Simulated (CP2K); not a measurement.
**PM3 run of SiN2H6 (SMILES NN[SiH3])**

What is the vertical electron affinity of SiN2H6 at PM3? 

The results are computed with CP2K 2026.2.

6 further runs of the same task are left out: 2 that didn't finish, 4 set aside as unsound or not needed. Runs told in other sessions of the task aren't counted.

### Step 1. The structure to begin with

The species is SiN2H6 (9 atoms), meant as a singlet with charge 0. As SMILES, `NN[SiH3]`. The coordinates come from a PBE0-D4/def2-TZVP relaxation. This is one conformer, not always the lowest.

Bond lengths: N1–N2 1.407 Å, N2–Si3 1.714 Å, N1–H4 1.015 Å, N1–H5 1.013 Å, N2–H6 1.005 Å, Si3–H7 1.494 Å, Si3–H8 1.490 Å, Si3–H9 1.486 Å. Some angles: N1–N2–Si3 123.5°, N1–N2–H6 112.1°, Si3–N2–H6 123.5°, N2–N1–H4 110.9°, N2–N1–H5 110.1°, N2–Si3–H7 112.3°, N2–Si3–H8 110.8°, N2–Si3–H9 107.1°, H4–N1–H5 108.4°, H7–Si3–H8 106.4°.

### Step 2. The energy at PM3

molecule.pdb

```
HETATM    1 N    MOL A   1      -0.559   0.925  -1.203  1.00  0.00           N
HETATM    2 N    MOL A   1      -0.286   0.708   0.160  1.00  0.00           N
HETATM    3 Si   MOL A   1       0.408  -0.737   0.768  1.00  0.00          SI
HETATM    4 H    MOL A   1       0.268   0.761  -1.768  1.00  0.00           H
HETATM    5 H    MOL A   1      -1.290   0.298  -1.516  1.00  0.00           H
HETATM    6 H    MOL A   1      -0.378   1.549   0.702  1.00  0.00           H
HETATM    7 H    MOL A   1       1.729  -1.040   0.140  1.00  0.00           H
HETATM    8 H    MOL A   1      -0.470  -1.907   0.484  1.00  0.00           H
HETATM    9 H    MOL A   1       0.576  -0.557   2.233  1.00  0.00           H
END
```

molecule.inp

```
&FORCE_EVAL
  METHOD QUICKSTEP
  &DFT
    &QS
      METHOD PM3
      EPS_DEFAULT 1.0E-10
      &SE
        &COULOMB
          CUTOFF [angstrom] 50
          RC_RANGE [angstrom] 0
        &END COULOMB
        &EXCHANGE
          CUTOFF [angstrom] 50
          RC_RANGE [angstrom] 0
        &END EXCHANGE
      &END SE
    &END QS
    &POISSON
      PERIODIC NONE
      POISSON_SOLVER ANALYTIC
    &END POISSON
    &SCF
      SCF_GUESS ATOMIC
      EPS_SCF 1.0E-07
      MAX_SCF 40
      &OT
        MINIMIZER DIIS
        PRECONDITIONER FULL_SINGLE_INVERSE
      &END OT
      &OUTER_SCF
        EPS_SCF 1.0E-07
        MAX_SCF 8
      &END OUTER_SCF
    &END SCF
    &PRINT
      &MOMENTS
        PERIODIC F
        REFERENCE COM
        MAX_MOMENT 1
      &END MOMENTS
      &MO_CUBES
        NLUMO 5
        NHOMO -1
        WRITE_CUBE F
      &END MO_CUBES
      &HIRSHFELD OFF
      &END HIRSHFELD
    &END PRINT
  &END DFT
  &SUBSYS
    &CELL
      ABC 19 19.5 20
      PERIODIC NONE
    &END CELL
    &TOPOLOGY
      COORD_FILE_NAME molecule.pdb
      COORD_FILE_FORMAT PDB
      CONN_FILE_FORMAT OFF
      &CENTER_COORDINATES
      &END CENTER_COORDINATES
    &END TOPOLOGY
  &END SUBSYS
&END FORCE_EVAL

&GLOBAL
  PROJECT_NAME molecule
  RUN_TYPE ENERGY
  PRINT_LEVEL MEDIUM
&END GLOBAL
```

The run is started by

```sh
$ OMP_NUM_THREADS=1 cp2k.psmp -i molecule.inp -o molecule.out
```

Output:

```text
CP2K| version string:                                       CP2K version 2026.2
[...]
 GLOBAL| Method name                                                        CP2K
[...]
 GLOBAL| Run type                                                         ENERGY
[...]
                             - Atoms:                                          9
[...]
                             - Spherical basis functions:                     18
[...]
 Number of electrons:                                                         20
[...]
     1 OT DIIS     0.80E-01    0.0     0.34426003       -14.6946780646 -1.47E+01
[...]
    19 OT DIIS     0.80E-01    0.0     0.00000007       -17.9523835507 -4.65E-13
  *** SCF run converged in    19 steps ***
  Core-core repulsion energy [eV]:                            987.25785677070951
  Core Hamiltonian energy [eV]:                              -740.41822560006995
  Two-electron integral energy [eV]:                        -1470.69766221862915
  Electronic energy [eV]:                                   -1475.76705670938441
  Total energy [eV]:                                         -488.50919993867495
  Atomic reference energy [eV]:                               489.51235094817224
  Heat of formation [kcal/mol]:                                23.13321366997081
[...]
 SE_DIPOLE| Moment [Debye]         -0.49576026       0.77750121      -0.10073484
 SE_DIPOLE| Derivative [a.u.]       0.00000000       0.00000000       0.00000000
 *** WARNING in qs_scf_post_se.F:140 :: Printing of MO cube files not ***
 *** implemented for Semi-Empirical method.                           ***
 ENERGY| Total FORCE_EVAL ( QS ) energy [hartree]            -17.952383550716544
[...]
```

It took 1.1 s on 1 thread of Intel Xeon 6975P-C (Granite Rapids), shared host; peak memory 0.19 GiB.

### Step 3. The doublet anion

molecule.pdb is that of step 2.

run.inp

```
&GLOBAL
  PROJECT_NAME run
  RUN_TYPE ENERGY
  PRINT_LEVEL MEDIUM
&END GLOBAL
&FORCE_EVAL
  METHOD QUICKSTEP
  &DFT
    CHARGE -1
    MULTIPLICITY 2
    UNRESTRICTED_KOHN_SHAM T
    &QS
      METHOD PM3
      EPS_DEFAULT 1.0E-10
      &SE
        &COULOMB
          CUTOFF [angstrom] 50
          RC_RANGE [angstrom] 0
        &END COULOMB
        &EXCHANGE
          CUTOFF [angstrom] 50
          RC_RANGE [angstrom] 0
        &END EXCHANGE
      &END SE
    &END QS
    ! no periodic images
    &POISSON
      PERIODIC NONE
      POISSON_SOLVER ANALYTIC
    &END POISSON
    &SCF
      SCF_GUESS ATOMIC
      EPS_SCF 1.0E-07
      MAX_SCF 40
      &OT
        MINIMIZER DIIS
        PRECONDITIONER FULL_SINGLE_INVERSE
      &END OT
      &OUTER_SCF
        EPS_SCF 1.0E-07
        MAX_SCF 8
      &END OUTER_SCF
    &END SCF
    ! extra output
    &PRINT
      &MOMENTS
        PERIODIC F
        REFERENCE COM
        MAX_MOMENT 1
      &END MOMENTS
      &MO_CUBES
        NLUMO 5
        NHOMO -1
        WRITE_CUBE F
      &END MO_CUBES
      &HIRSHFELD OFF
      &END HIRSHFELD
    &END PRINT
  &END DFT
  &SUBSYS
    ! vacuum box
    &CELL
      ABC 19 19.5 20
      PERIODIC NONE
    &END CELL
    &TOPOLOGY
      COORD_FILE_NAME molecule.pdb
      COORD_FILE_FORMAT PDB
      CONN_FILE_FORMAT OFF
      &CENTER_COORDINATES
      &END CENTER_COORDINATES
    &END TOPOLOGY
  &END SUBSYS
&END FORCE_EVAL
```

The run is started by

```sh
$ OMP_NUM_THREADS=1 cp2k.psmp -i run.inp -o run.out
```

Output:

```text
CP2K| version string:                                       CP2K version 2026.2
[...]
 GLOBAL| Method name                                                        CP2K
[...]
 GLOBAL| Run type                                                         ENERGY
[...]
                             - Atoms:                                          9
[...]
                             - Spherical basis functions:                     18
[...]
 Number of electrons:                                                         11
[...]
     1 OT DIIS     0.80E-01    0.0     0.16169503       -14.7397085833 -1.47E+01
[...]
     8 OT DIIS     0.80E-01    0.0     0.00000009       -17.9466177090 -5.07E-12
  *** SCF run converged in     8 steps ***
  Core-core repulsion energy [eV]:                            987.25785677070951
  Core Hamiltonian energy [eV]:                              -761.31494605523801
  Two-electron integral energy [eV]:                        -1428.59042824596008
  Electronic energy [eV]:                                   -1475.61016017821794
  Total energy [eV]:                                         -488.35230340750843
  Atomic reference energy [eV]:                               489.51235094817224
  Heat of formation [kcal/mol]:                                26.75133391825782
[...]
 SE_DIPOLE| Moment [Debye]         -0.14970564       0.46548474       0.85437751
 SE_DIPOLE| Derivative [a.u.]       0.00000000       0.00000000       0.00000000
 *** WARNING in qs_scf_post_se.F:140 :: Printing of MO cube files not ***
 *** implemented for Semi-Empirical method.                           ***
 ENERGY| Total FORCE_EVAL ( QS ) energy [hartree]            -17.946617709038165
[...]
```

It took 1.6 s on 1 thread of Intel Xeon 6975P-C (Granite Rapids), shared host; peak memory 0.19 GiB.

### Step 4. Results

Level: PM3.

```
                                         quantity          value
                     singlet SiN2H6: total energy   -17.95238 Eh
                    singlet SiN2H6: dipole moment         0.93 D
                singlet SiN2H6: heat of formation  23.1 kcal/mol
                      doublet anion: total energy   -17.94662 Eh
                 doublet anion: heat of formation  26.8 kcal/mol
vertical electron affinity (to the doublet anion)      -0.157 eV
```

What this shows: The anion lies 0.16 eV (15.1 kJ/mol) above the neutral: the electron isn't bound at this level.
